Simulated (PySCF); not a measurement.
## Functional dependence of a UV spectrum

Compound: β–propiolactone, C3H4O2.
SMILES: `O1C(CC1)=O`

Linear-response calculations in the def2-SVPD basis (PySCF; singlets by full response, triplets Tamm–Dancoff, core orbitals frozen in the response; HF means time-dependent Hartree–Fock). 'Strongest' is the level of largest summed f among the singlets computed (10 roots, of which the last may lack a degenerate partner); it can jump between rows when another state enters that window. S1 is the lowest singlet of each run and needn't be the same state throughout; f(S1) is that of one state. Isolated species at its PBE0-D3(BJ)/def2-SVP geometry, gas phase.

```tsv
functional	kind	S1 (eV)	f(S1)	strongest (eV)	T1 (eV)	HOMO (eV)	gap (eV)	ionisation energy, ΔSCF (eV)
LDA	LDA	5.79	0.001	7.77	5.35	-6.95	5.55	10.82
PBE	GGA	5.81	0.001	7.71	5.30	-6.76	5.61	10.54
B3LYP	global hybrid, 20% exact exchange	5.96	0.001	8.45	5.46	-8.11	7.78	10.78
PBE0	global hybrid, 25% exact exchange	6.02	0.001	8.74	5.48	-8.35	8.33	10.73
BHandHLYP	global hybrid, 50% exact exchange	6.21	0.001	8.52	5.70	-9.91	10.81	10.71
CAM-B3LYP	range-separated hybrid	6.02	0.001	8.11	5.52	-9.82	10.89	10.89
wB97X-D	range-separated hybrid	6.05	0.001	8.29	5.57	-10.27	12.13	10.81
LC-wPBE	range-separated hybrid	6.03	0.000	8.29	5.49	-11.12	13.27	10.97
HF	Hartree–Fock	6.66	0.001	9.39	6.18	-12.38	14.73	not settled
```

S1 runs from 5.79 eV (LDA) to 6.66 eV (HF), a spread of 0.87 eV, while the orbital gap spreads over 9.2 eV. Along PBE (0%), B3LYP (20%), PBE0 (25%), BHandHLYP (50%), HF (100%) S1 rises with the share of exact exchange. −ε(HOMO) comes closest to its own ΔSCF ionisation energy with LC-wPBE (+0.15 eV) and misses most with LDA (-3.87 eV). 'Not settled' means that the ion's SCF failed to converge or may have ended in another state than the lowest.

Run times: 9 timed runs behind this (inputs of 9 atoms) took 7.1 to 57 s of wall time each (median 40 s), on one thread of Intel Xeon Platinum 8375C (where recorded). For example: TDDFT HF/def2-SVPD, 7.1 s; TDDFT B3LYP/def2-SVPD, 37 s; TDDFT wB97X-D/def2-SVPD, 38 s; TDDFT LDA/def2-SVPD, 40 s; TDDFT PBE0/def2-SVPD, 43 s; TDDFT LC-wPBE/def2-SVPD, 57 s. The times give a sense of scale, and aren't a controlled comparison. Some hosts were shared with other jobs.
